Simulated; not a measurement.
# triplet BH at 6 levels

Aim: a comparison of 6 runs (UHF/3-21G, UB2PLYP/def2-TZVPPD, UHSE06/def2-TZVPPD, UPBE-QIDH/def2-TZVPPD, UPBE0/def2-TZVPPD, UBCCD(T)/def2-TZVPPD) of triplet BH. 

Program for the calculation: unnamed code.

36 further runs of the same task are left out: 36 set aside as unsound or not needed.

## 1. The molecule

BH has 2 atoms, charge 0, and is taken as a triplet. SMILES of the parent species: `[BH]`. The bond length is the one measured for the parent species. That shape belongs to the parent species and isn't relaxed for this state.

Bond lengths: B1–H2 1.232 Å.

## 2. The energy at UHF/3-21G (run 1)

molecule.yaml

```yaml
crystal:
  periodic: [false, false, false]
  atoms:
    - {symbol: B, position_ang: [0.000000, 0.000000, 0.000000]}
    - {symbol: H, position_ang: [0.000000, 0.000000, 1.232400]}
basis:
  gaussian:
    orbitals: 3-21G.json
magnetization:
  spin_polarized: true
  initial_magnetization: 2
hamiltonian:
  xc: hf
accuracy: high
output:
  orbitals: {seedname: orbitals}
```

The basis set 3-21G is read from a file made from the Basis Set Exchange's data (not shown).

On the command line:

```sh
$ dft run molecule.yaml --threads 1 --pin off --max-ram 3480MiB --events-out events.jsonl --progress --plain --runs-dir runs
```

Standard output:

```text
Warning: RAYON_NUM_THREADS=1 ignored (pool sized by the plan → 1); use --threads N
Functional definition: HF
  name "HF"
  exchange = exact_x
  correlation = 0
210 factors; integrals over basis functions are off by at most 2.8e-9 eV
mean field evaluation 1: about -678.5031 eV, gradient 6.3e0 eV
mean field evaluation 2: about -678.5043 eV, gradient 6.3e0 eV
mean field evaluation 4: about -679.2919 eV, gradient 1.3e0 eV
mean field evaluation 8: about -679.3451 eV, gradient 5.2e-4 eV
mean field evaluation 16: about -679.2927 eV, gradient 1.3e0 eV
mean field -679.34513781 eV, -24.9654733380 hartree, gradient 8.9e-9 eV, S^2 2.000429; 0 other end points of the search recorded, 0 dependent functions left out
reference -679.34513781 eV, -24.9654733380 hartree; 4, 2 occupied and 7, 9 virtual orbitals, 210 factors
Total energy: -679.34513781 eV, -24.9654733380 hartree
```

It took 0.06 s on 1 thread of Arm Neoverse V2, shared host.

## 3. A single-point energy at UB2PLYP/def2-TZVPPD (run 2)

in.yaml

```yaml
crystal:
  periodic: [false, false, false]
  atoms:
    - {symbol: B, position_ang: [0.000000, 0.000000, 0.000000]}
    - {symbol: H, position_ang: [0.000000, 0.000000, 1.232400]}
basis:
  gaussian:
    orbitals: def2-TZVPPD.json
total_charge: 0
hamiltonian:
  xc: {name: B2PLYP}
correlation:
  frozen_orbitals: {B: 1, H: 0}
accuracy: high
output:
  orbitals: {seedname: orbitals}
magnetization:
  spin_polarized: true
  initial_magnetization: 2
```

The basis set def2-TZVPPD is read from a file made from the Basis Set Exchange's data (not shown).

On the command line:

```sh
$ dft run in.yaml --threads 1 --pin off --max-ram 3480MiB --events-out events.jsonl --progress --plain --runs-dir runs
```

Standard output:

```text
Warning: RAYON_NUM_THREADS=1 ignored (pool sized by the plan → 1); use --threads N
Functional definition: B2PLYP
  name "B2PLYP"
  parameter a = 0.53
  parameter c = 0.27
  exchange = (1 - a)*b88_x + a*exact_x
  correlation = (1 - c)*lyp_c + c*(mp2_os + mp2_ss)
691 factors; integrals over basis functions are off by at most 3.4e-9 eV
mean field evaluation 1: about -685.5107 eV, gradient 5.3e0 eV
mean field evaluation 2: about -685.5109 eV, gradient 5.3e0 eV
mean field evaluation 4: about -685.8915 eV, gradient 6.2e-1 eV
mean field evaluation 8: about -685.9024 eV, gradient 1.5e-2 eV
mean field evaluation 16: about -685.9024 eV, gradient 1.4e-6 eV
mean field -685.90239803 eV, -25.2064482063 hartree, gradient 1.4e-8 eV, S^2 2.002113; 0 other end points of the search recorded, 0 dependent functions left out
1 core orbitals not correlated: weight in the atoms' cores, before any rotation towards them, 1.000 or more for the frozen orbitals, at most 0.000 for the correlated occupied ones
reference -685.90241484 eV, -25.2064488241 hartree; 3, 1 occupied and 50, 52 virtual orbitals, 691 factors
second order -1.72900790 eV of doubles, -0.00000000 eV of singles
Total energy: -686.36924697 eV, -25.2236045885 hartree
```

Wall time 1.3 s (1 thread of Arm Neoverse V2, shared host); peak memory 0.1 GiB.

## 4. The energy at UHSE06/def2-TZVPPD (run 3)

job.yaml

```yaml
crystal:
  periodic: [false, false, false]
  atoms:
    - {symbol: B, position_ang: [0.000000, 0.000000, 0.000000]}
    - {symbol: H, position_ang: [0.000000, 0.000000, 1.232400]}
basis:
  gaussian: {orbitals: def2-TZVPPD.json}
magnetization: {spin_polarized: true, initial_magnetization: 2}
hamiltonian: {xc: hse06}
accuracy: high
output: {orbitals: {seedname: orbitals}}
```

The basis set def2-TZVPPD is read from a file made from the Basis Set Exchange's data (not shown).

On the command line:

```sh
$ dft run job.yaml --threads 1 --pin off --max-ram 3480MiB --events-out events.jsonl --progress --plain --runs-dir runs
```

Standard output:

```text
Warning: RAYON_NUM_THREADS=1 ignored (pool sized by the plan → 1); use --threads N
Functional definition: HSE06
  name "HSE06"
  parameter a = 0.25
  parameter omega = 0.11/bohr
  exchange = pbe_x - a*pbe_x_sr(omega) + a*exact_x_sr(omega)
  correlation = pbe_c
691 factors; integrals over basis functions are off by at most 3.4e-9 eV
75 factors; integrals over basis functions are off by at most 1.1e-9 eV
mean field evaluation 1: about -685.6966 eV, gradient 6.5e0 eV
mean field evaluation 2: about -686.0105 eV, gradient 2.1e0 eV
mean field evaluation 4: about -686.0517 eV, gradient 3.7e-1 eV
mean field evaluation 8: about -686.0538 eV, gradient 1.2e-2 eV
mean field evaluation 16: about -686.0538 eV, gradient 5.0e-8 eV
mean field -686.05381018 eV, -25.2120125002 hartree, gradient 5.1e-8 eV, S^2 2.001444; 0 other end points of the search recorded, 0 dependent functions left out
reference -686.05381321 eV, -25.2120126116 hartree; 4, 2 occupied and 50, 52 virtual orbitals, 691 factors
Total energy: -686.05381321 eV, -25.2120126116 hartree
```

Run time: 1.3 s. Hardware: 1 thread of Arm Neoverse V2, shared host; peak memory 0.1 GiB.

Runs 4 to 5 aren't shown in full; the table further down has their settings and results.

## 5. A single-point energy at UBCCD(T)/def2-TZVPPD (run 6)

input.yaml

```yaml
crystal:
  periodic: [false, false, false]
  atoms:
    - {symbol: B, position_ang: [0.000000, 0.000000, 0.000000]}
    - {symbol: H, position_ang: [0.000000, 0.000000, 1.232400]}
basis:
  gaussian:
    orbitals: def2-TZVPPD.json
magnetization:
  spin_polarized: true
  initial_magnetization: 2
accuracy: high
scf:
  omitted_lower_state_checks: [cluster_reference, increment]
correlation:
  method: bccd_t
  frozen_orbitals: {B: 1, H: 0}
```

The basis set def2-TZVPPD is read from a file made from the Basis Set Exchange's data (not shown).

On the command line:

```sh
$ dft run input.yaml --threads 1 --pin off --max-ram 3480MiB --events-out events.jsonl --progress --plain --runs-dir runs
```

Standard output:

```text
Warning: RAYON_NUM_THREADS=1 ignored (pool sized by the plan → 1); use --threads N
[... 4 set-up lines as earlier in the session ...]
these checks for a lower state are left out or cut short: cluster_reference, increment
691 factors; integrals over basis functions are off by at most 3.4e-9 eV
mean field evaluation 1: about -682.4223 eV, gradient 7.0e0 eV
mean field evaluation 2: about -682.4229 eV, gradient 7.0e0 eV
mean field evaluation 4: about -683.3859 eV, gradient 1.3e0 eV
mean field evaluation 8: about -683.4414 eV, gradient 1.7e-3 eV
mean field evaluation 16: about -683.4435 eV, gradient 7.0e-3 eV
mean field -683.44139811 eV, -25.1160081272 hartree, gradient 1.4e-8 eV, S^2 2.002784; 2 other end points of the search recorded, 0 dependent functions left out
1 core orbitals not correlated: weight in the atoms' cores, before any rotation towards them, 1.000 or more for the frozen orbitals, at most 0.000 for the correlated occupied ones
reference -683.44139811 eV, -25.1160081272 hartree; 3, 1 occupied and 50, 52 virtual orbitals, 691 factors
second order -1.37179758 eV of doubles, -0.00000000 eV of singles
cycle   1  -1.63465272 eV  change   -2.6e-1 eV  update   4.1e-2
cycle   2  -1.75067908 eV  change   -1.2e-1 eV  update   1.9e-2
cycle   3  -1.76098019 eV  change   -1.0e-2 eV  update   8.6e-3
cycle   4  -1.76166550 eV  change   -6.9e-4 eV  update   2.8e-3
cycle   5  -1.76107438 eV  change    5.9e-4 eV  update   7.2e-4
cycle   6  -1.76128812 eV  change   -2.1e-4 eV  update   2.2e-4
cycle   7  -1.76128375 eV  change    4.4e-6 eV  update   7.7e-5
cycle   8  -1.76125932 eV  change    2.4e-5 eV  update   2.5e-5
cycle   9  -1.76126576 eV  change   -6.4e-6 eV  update   9.5e-6
cycle  10  -1.76126694 eV  change   -1.2e-6 eV  update   3.2e-6
cycle  11  -1.76126684 eV  change    9.8e-8 eV  update   9.5e-7
cycle  12  -1.76126679 eV  change    5.5e-8 eV  update   2.4e-7
cycle  13  -1.76126684 eV  change   -4.9e-8 eV  update   8.1e-8
cycle  14  -1.76126687 eV  change   -3.2e-8 eV  update   3.0e-8
cycle  15  -1.76126687 eV  change   -2.6e-9 eV  update   1.7e-8
cycle  16  -1.76126676 eV  change    1.1e-7 eV  update   4.6e-8
cycle  17  -1.76126672 eV  change    4.3e-8 eV  update   1.6e-8
cycle  18  -1.76126671 eV  change    7.7e-9 eV  update   5.3e-9
cycle  19  -1.76126671 eV  change   4.8e-10 eV  update   2.1e-9
cycle  20  -1.76126671 eV  change   1.9e-10 eV  update  7.0e-10
cycle  21  -1.76126671 eV  change   7.5e-11 eV  update  1.7e-10
perturbative correction -0.04025847 eV, -0.0014794715 hartree
Total energy: -685.24292329 eV, -25.1822129564 hartree
Checks for a lower state left out: cluster_reference, increment
```

It took 1.7 s on 1 thread of Arm Neoverse V2, shared host; peak memory 0.25 GiB.

## 6. Overview of the runs

```tsv
run	level	frozen core orbitals	energy (Eh)	HOMO energy (eV)	LUMO energy (eV)	⟨S²⟩	wall time
1	UHF/3-21G	–	-24.965473	-8.76	1.28	2.000	0.06 s
2	UB2PLYP/def2-TZVPPD	1	-25.223605	-6.62	-1.66	2.002	1.3 s
3	UHSE06/def2-TZVPPD	–	-25.212013	-5.13	-3.17	2.001	1.3 s
4	UPBE-QIDH/def2-TZVPPD	1	-25.208753	-7.58	-0.68	2.002	1.3 s
5	UPBE0/def2-TZVPPD	–	-25.214179	-5.53	-2.79	2.001	1 s
6	UBCCD(T)/def2-TZVPPD	1	-25.182213	–	–	2.003	1.7 s
```

## 7. Summary of results

| quantity | value |
| --- | --- |
| run 6: total energy | -25.18221 Eh |
| run 6: correlation energy (1 core orbital frozen) | -66.2 mEh |
| run 6: (T) correction | -1.48 mEh |
| run 6: ⟨S²⟩ of the reference determinant | 2.003 |

**Reading.** Totals of different functionals can't be ranked against each other. All runs together took 6.6 s, the longest 1.7 s.
